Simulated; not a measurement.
Rock-salt VC, treated with PBEsol (PAW).

Input:

Input:
```yaml
crystal:
  lattice:
    - [0.0, 2.08, 2.08]
    - [2.08, 0.0, 2.08]
    - [2.08, 2.08, 0.0]
  atoms:
    - { symbol: V, position: [0.0, 0.0, 0.0] }
    - { symbol: C, position: [0.5, 0.5, 0.5] }
basis:
  ecutwfc: 520
  ecutrho_ratio: 4
  xc_grid: 2
kpoints:
  mp_grid: { grid: [22, 22, 22] }
hamiltonian:
  xc: pbesol
  dispersion: none
  pseudopotentials: { kind: paw }
scf:
  occupations: { method: fermi_dirac, width: 0.05 }
  convergence: { dr2_threshold: 0.0000000002 }
output:
  forces: true
  stress: true
  eigenvalues: true
```

Excerpt of the program's output:

```
Crystal: 2 atoms, lattice volume = 17.998 Å³
Basis set: ecut = 520 eV, 531 PW (Γ), exchange–correlation on 48×48×48 points (8 copies of the dense FFT grid, shifted against one another)
Bands: 13, of which v1, the nominal top of the filled ones, is band 9 counted from 1 (8 counted from 0)
Symmetry: 48 space group operations
Space group: Fm-3m (ITA 225), of the structure as read, at distance tolerance 2.6e-5 Å
k-points: 328 of 10648
Functional: x = pbesol(κ = 0.804, μ = 0.12345679012345678), c = pbesol(β = 0.046)
SCF iter   1: F=—  HF=-3133.022410 eV  |F-HF|=—  |Δ(HF+E_count)|=         —  Δρ=8.58e-3  dr2=1.04e-2
SCF iter   2: F=—  HF=-3133.019517 eV  |F-HF|=—  |Δ(HF+E_count)|=   2.89e-3  Δρ=4.86e-3  dr2=4.39e-3
  ...
SCF iter   6: F=—  HF=-3133.018449 eV  |F-HF|=—  |Δ(HF+E_count)|=   9.46e-6  Δρ=1.16e-6  dr2=1.17e-10
SCF iter   7: F=-3133.018449 eV  HF=-3133.018449 eV  |F-HF|=5.46e-12  |Δ(HF+E_count)|=  1.09e-11  Δρ=1.69e-7  dr2=5.68e-12
SCF 1 converged in 7 iterations: F = -3133.018449 eV  dr2 = 5.68e-12
SCF converged after 7 iterations
Free energy (F): -3133.018449 eV
Internal energy: -3133.009616 eV  (E = F + TS)
E sigma→0 (E₀):  -3133.014033 eV
Fermi energy:    17.222661 eV
--- Forces (eV/Å), atoms counted from 1 ---
  atom   1  V     -0.00000000     0.00000000     0.00000000
  atom   2  C      0.00000000     0.00000000    -0.00000000
--- Stress (GPa, compression-positive) ---
       -9.633373       0.000000      -0.000000
       -0.000000      -9.633373      -0.000000
       -0.000000      -0.000000      -9.633373
  P = ⅓ Tr σ = -9.6334 GPa (-96.334 kbar)
```

The PAW data were made under PBE.

Note: cell and atoms aren't relaxed at this level (pressure -9.6 GPa).

The program is an electronic-structure code.
